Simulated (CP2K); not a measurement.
# C2H5Si (SMILES C=C[SiH2]): UBLYP-D3(BJ)/DZVP-MOLOPT-SR-GTH (core potential)

Aim: the energy change on altering one bond length of C2H5Si at UBLYP-D3(BJ)/DZVP-MOLOPT-SR-GTH (core potential), from 2 runs. 

The calculation is run with CP2K 2026.2.

1 further run of the same task is left out (set aside as unsound or not needed).

## 1. The structure to begin with

C2H5Si: 8 atoms, total charge 0, spin state doublet. As SMILES, `C=C[SiH2]`. The shape is that of a PBE0-D4/def2-TZVP optimisation.

Bond lengths: C1–C2 1.338 Å, C2–Si3 1.837 Å, C1–H4 1.086 Å, C1–H5 1.086 Å, C2–H6 1.089 Å, Si3–H7 1.487 Å, Si3–H8 1.487 Å. Angles: C1–C2–Si3 124.1°, C1–C2–H6 118.0°, Si3–C2–H6 117.8°, C2–C1–H4 121.8°, C2–C1–H5 122.0°, C2–Si3–H7 112.1°, C2–Si3–H8 113.3°, H4–C1–H5 116.2°, H7–Si3–H8 112.2°.

## 2. A single-point energy at UBLYP-D3(BJ)/DZVP-MOLOPT-SR-GTH (core potential)

The input, molecule.inp:

```
&GLOBAL
    PROJECT molecule
    RUN_TYPE ENERGY
    PRINT_LEVEL MEDIUM
&END GLOBAL
&FORCE_EVAL
    METHOD QUICKSTEP
    &DFT
        BASIS_SET_FILE_NAME BASIS_MOLOPT
        POTENTIAL_FILE_NAME GTH_POTENTIALS
        MULTIPLICITY 2
        UNRESTRICTED_KOHN_SHAM T
        ! Quickstep
        &QS
            METHOD GPW
            EPS_DEFAULT 1.0E-10
        &END QS
        ! plane-wave cutoff in Ry
        &MGRID
            CUTOFF 400
            REL_CUTOFF 50
            NGRIDS 4
        &END MGRID
        &POISSON
            PERIODIC NONE
            POISSON_SOLVER MULTIPOLE
        &END POISSON
        &SCF
            SCF_GUESS ATOMIC
            EPS_SCF 1.0E-06
            MAX_SCF 50
            &OT
                MINIMIZER DIIS
                PRECONDITIONER FULL_ALL
            &END OT
            &OUTER_SCF
                EPS_SCF 1.0E-06
                MAX_SCF 5
            &END OUTER_SCF
        &END SCF
        ! exchange and correlation
        &XC
            &XC_FUNCTIONAL BLYP
            &END XC_FUNCTIONAL
            &VDW_POTENTIAL
                POTENTIAL_TYPE PAIR_POTENTIAL
                &PAIR_POTENTIAL
                    TYPE DFTD3(BJ)
                    PARAMETER_FILE_NAME dftd3.dat
                    REFERENCE_FUNCTIONAL BLYP
                    R_CUTOFF 15
                &END PAIR_POTENTIAL
            &END VDW_POTENTIAL
        &END XC
        &PRINT
            &MOMENTS
                PERIODIC F
                REFERENCE COM
                MAX_MOMENT 1
            &END MOMENTS
            &MO_CUBES
                NLUMO 3
                NHOMO -1
                WRITE_CUBE F
            &END MO_CUBES
            &HIRSHFELD OFF
            &END HIRSHFELD
        &END PRINT
    &END DFT
    ! structure
    &SUBSYS
        ! box in angstrom
        &CELL
            ABC 9.7 10.6 10.4
            PERIODIC NONE
        &END CELL
        &COORD
            C      4.240150     6.336600     4.279350
            C      4.291050     5.755300     5.483850
            Si     5.535150     4.492900     5.964850
            H      4.914950     6.051300     3.477350
            H      3.519750     7.114800     4.045550
            H      3.592050     6.095600     6.246450
            H      6.180250     3.862300     4.782150
            H      5.008750     3.485200     6.922650
        &END COORD
        &KIND C
            BASIS_SET DZVP-MOLOPT-SR-GTH-q4
            POTENTIAL GTH-BLYP-q4
        &END KIND
        &KIND Si
            BASIS_SET DZVP-MOLOPT-SR-GTH-q4
            POTENTIAL GTH-BLYP-q4
        &END KIND
        &KIND H
            BASIS_SET DZVP-MOLOPT-SR-GTH-q1
            POTENTIAL GTH-BLYP-q1
        &END KIND
    &END SUBSYS
&END FORCE_EVAL
```

Run with:

```
$ OMP_NUM_THREADS=1 cp2k.psmp -i molecule.inp > molecule.out 2>&1
```

What it wrote, shortened:

```text
CP2K| version string:                                       CP2K version 2026.2
[...]
 GLOBAL| Method name                                                        CP2K
[...]
 GLOBAL| Run type                                                         ENERGY
[...]
 DFT| Spin unrestricted (spin-polarized) Kohn-Sham calculation               UKS
 DFT| Multiplicity                                                             2
[...]
 DFT| Charge                                                                   0
[...]
 FUNCTIONAL| BECKE88:
 FUNCTIONAL| LYP:
[...]
 QS| Method:                                                                 GPW
[...]
 QS| Density cutoff [a.u.]:                                                200.0
[...]
 QS| Relative density cutoff [a.u.]:                                        25.0
[...]
                             - Atoms:                                          8
[...]
                             - Spherical basis functions:                     64
[...]
 Number of electrons:                                                          9
[...]
     1 OT DIIS     0.15E+00    1.5     0.09299545       -16.6904212789 -1.67E+01
[...]
    23 OT DIIS     0.15E+00    1.7     0.00000090       -18.1166280314 -5.72E-10
  *** SCF run converged in    23 steps ***
[...]
  Overlap energy of the core charge distribution:               0.00000178401694
  Self energy of the core charge distribution:                -44.01234033796268
  Core Hamiltonian energy:                                     13.03760925212700
  Hartree energy:                                              19.20894749453965
  Exchange-correlation energy:                                 -6.33878112601054
  Dispersion energy:                                           -0.01206509814822
  Total energy:                                               -18.11662803143786
[...]
                     Mulliken Population Analysis
 #  Atom  Element  Kind  Atomic population (alpha,beta) Net charge  Spin moment
       1     C        1         2.149286     1.931447    -0.080733     0.217839
       2     C        1         2.026883     2.098168    -0.125051    -0.071284
       3     Si       2         2.409700     1.587639     0.002661     0.822061
       4     H        3         0.476536     0.480580     0.042884    -0.004044
       5     H        3         0.476354     0.477057     0.046589    -0.000703
       6     H        3         0.474310     0.474861     0.050829    -0.000551
       7     H        3         0.493818     0.475878     0.030305     0.017940
       8     H        3         0.493113     0.474370     0.032517     0.018743
 # Total charge and spin        9.000000     8.000000     0.000000     1.000000
[...]
  Dipole moment [Debye]
    X= -0.2518669E+00 Y=  0.4547702E+00 Z= -0.1821103E+00  Total=      0.5508330
[...]
 HOMO - LUMO gap [eV] :    3.836275
 ENERGY| Total FORCE_EVAL ( QS ) energy [hartree]            -18.116628031437859
[...]
```

Wall time 41 s (1 thread of Arm Neoverse V2, shared host); peak memory 1 GiB.

## 3. The distorted shape, same level

The input, calc.inp:

```
&FORCE_EVAL
   METHOD QUICKSTEP
   &DFT
      BASIS_SET_FILE_NAME BASIS_MOLOPT
      POTENTIAL_FILE_NAME GTH_POTENTIALS
      CHARGE 0
      MULTIPLICITY 2
      SPIN_POLARIZED T
      # Quickstep
      &QS
         METHOD GPW
         EPS_DEFAULT 1.0E-10
      &END QS
      # plane-wave cutoff in Ry
      &MGRID
         CUTOFF 400
         REL_CUTOFF 50
         NGRIDS 4
      &END MGRID
      &POISSON
         PERIODIC NONE
         POISSON_SOLVER MULTIPOLE
      &END POISSON
      # self-consistent field
      &SCF
         SCF_GUESS ATOMIC
         EPS_SCF 1.0E-06
         MAX_SCF 30
         &OT ON
            MINIMIZER DIIS
            PRECONDITIONER FULL_ALL
         &END OT
         &OUTER_SCF
            EPS_SCF 1.0E-06
            MAX_SCF 8
         &END OUTER_SCF
      &END SCF
      &XC
         &XC_FUNCTIONAL BLYP
         &END XC_FUNCTIONAL
         &VDW_POTENTIAL
            POTENTIAL_TYPE PAIR_POTENTIAL
            &PAIR_POTENTIAL
               TYPE DFTD3(BJ)
               PARAMETER_FILE_NAME dftd3.dat
               REFERENCE_FUNCTIONAL BLYP
               R_CUTOFF 15
            &END PAIR_POTENTIAL
         &END VDW_POTENTIAL
      &END XC
      &PRINT
         &MOMENTS
            PERIODIC F
            REFERENCE COM
            MAX_MOMENT 1
         &END MOMENTS
         &MO_CUBES
            NLUMO 3
            NHOMO -1
            WRITE_CUBE F
         &END MO_CUBES
         &HIRSHFELD OFF
         &END HIRSHFELD
      &END PRINT
   &END DFT
   # structure
   &SUBSYS
      # box in angstrom
      &CELL
         ABC [angstrom] 10 11 10.6
         PERIODIC NONE
      &END CELL
      &COORD
         C      4.203526     6.725969     4.307196
         C      4.254426     6.144669     5.511696
         Si     5.871774     4.503531     6.137004
         H      4.878326     6.440669     3.505196
         H      3.483126     7.504169     4.073396
         H      3.555426     6.484969     6.274296
         H      6.516874     3.872931     4.954304
         H      5.345374     3.495831     7.094803
      &END COORD
      &KIND C
         BASIS_SET DZVP-MOLOPT-SR-GTH-q4
         POTENTIAL GTH-BLYP-q4
      &END KIND
      &KIND Si
         BASIS_SET DZVP-MOLOPT-SR-GTH-q4
         POTENTIAL GTH-BLYP-q4
      &END KIND
      &KIND H
         BASIS_SET DZVP-MOLOPT-SR-GTH-q1
         POTENTIAL GTH-BLYP-q1
      &END KIND
   &END SUBSYS
&END FORCE_EVAL
&GLOBAL
   PROJECT_NAME calc
   RUN_TYPE ENERGY
   PRINT_LEVEL MEDIUM
&END GLOBAL
```

Run with:

```
$ OMP_NUM_THREADS=1 cp2k.psmp -i calc.inp -o calc.out
```

What it wrote, shortened:

```text
CP2K| version string:                                       CP2K version 2026.2
[...]
 GLOBAL| Method name                                                        CP2K
[...]
 GLOBAL| Run type                                                         ENERGY
[...]
 DFT| Spin unrestricted (spin-polarized) Kohn-Sham calculation               UKS
 DFT| Multiplicity                                                             2
[...]
 DFT| Charge                                                                   0
[...]
 FUNCTIONAL| BECKE88:
 FUNCTIONAL| LYP:
[...]
 QS| Method:                                                                 GPW
[...]
 QS| Density cutoff [a.u.]:                                                200.0
[...]
 QS| Relative density cutoff [a.u.]:                                        25.0
[...]
                             - Atoms:                                          8
[...]
                             - Spherical basis functions:                     64
[...]
 Number of electrons:                                                          9
[...]
     1 OT DIIS     0.15E+00    1.8     0.09010275       -16.7785530249 -1.68E+01
[...]
    28 OT DIIS     0.15E+00    2.0     0.00000075       -18.0700761454 -2.54E-10
  *** SCF run converged in    28 steps ***
[...]
  Overlap energy of the core charge distribution:               0.00000178217934
  Self energy of the core charge distribution:                -44.01234033796268
  Core Hamiltonian energy:                                     12.75484879160564
  Hartree energy:                                              19.43230721216327
  Exchange-correlation energy:                                 -6.23389777755945
  Dispersion energy:                                           -0.01099581587355
  Total energy:                                               -18.07007614544744
[...]
  Dipole moment [Debye]
    X=  0.1241413E-01 Y=  0.1145257E-01 Z= -0.4502717E-01  Total=      0.0480907
[...]
 HOMO - LUMO gap [eV] :    3.139317
 ENERGY| Total FORCE_EVAL ( QS ) energy [hartree]            -18.070076145447445
[...]
```

Run time: 59 s. Hardware: 1 thread of Arm Neoverse V2, shared host; peak memory 1.1 GiB.

## 4. Outcome

Level: UBLYP-D3(BJ)/DZVP-MOLOPT-SR-GTH (core potential).

| quantity | value |
| --- | --- |
| first shape: total energy | -18.11663 Eh |
| first shape: dipole moment | 0.55 D |
| first shape: HOMO energy (highest over α and β) | -4.40 eV |
| first shape: LUMO energy (lowest over α and β) | -2.87 eV |
| first shape: dispersion energy | -31.68 kJ/mol |
| first shape: ⟨S²⟩ | 0.758 |
| distorted shape: total energy | -18.07008 Eh |
| distorted shape: dipole moment | 0.05 D |
| distorted shape: HOMO energy (highest over α and β) | -4.77 eV |
| distorted shape: LUMO energy (lowest over α and β) | -3.14 eV |
| distorted shape: dispersion energy | -28.87 kJ/mol |
| distorted shape: ⟨S²⟩ | 0.753 |
| energy change with the C2–Si3 bond stretched from 1.837 to 2.388 Å | 1.267 eV |

With the C2–Si3 bond stretched from 1.837 to 2.388 Å the energy rises by 1.27 eV (122 kJ/mol). The first shape isn't relaxed at this level, so the change isn't measured from a minimum.
